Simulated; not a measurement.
Input (PBE0/def2-TZVP):

Input:
```yaml
crystal:
  periodic: [false, false, false]
  atoms:
    - {symbol: N, position_ang: [0.01342490, -0.00536040, -0.32055228]}
    - {symbol: O, position_ang: [1.05220958, 0.29165239, 0.17971679]}
    - {symbol: O, position_ang: [-1.06395637, -0.28696204, 0.10076646]}
basis:
  gaussian:
    orbitals: def2-TZVP
hamiltonian:
  xc: {name: PBE0}
magnetization: {spin_polarized: true, initial_magnetization: 1}
```

Output:

```
Functional definition: PBE0
integrals: 0.01 GiB planned
457 factors; their error is unknown
mean field: 0.24 GiB planned
mean field evaluation 1: about -5575.0489 eV, gradient 2.6e1 eV
mean field evaluation 2: about -5571.4489 eV, gradient 4.3e1 eV
mean field evaluation 4: about -5577.0381 eV, gradient 7.8e-1 eV
mean field evaluation 8: about -5577.0668 eV, gradient 1.9e-1 eV
mean field evaluation 16: about -5577.0669 eV, gradient 1.5e-4 eV
mean field -5577.06685748 eV, -204.9534267407 hartree, gradient 2.8e-5 eV, S^2 0.754259; 0 other end points of the search recorded, 0 dependent functions left out
reference -5577.06687157 eV, -204.9534272583 hartree; 12, 11 occupied and 81, 82 virtual orbitals, 457 factors
Total energy: -5577.06687157 eV, -204.9534272583 hartree
```

It need not be the lowest isomer of its formula.
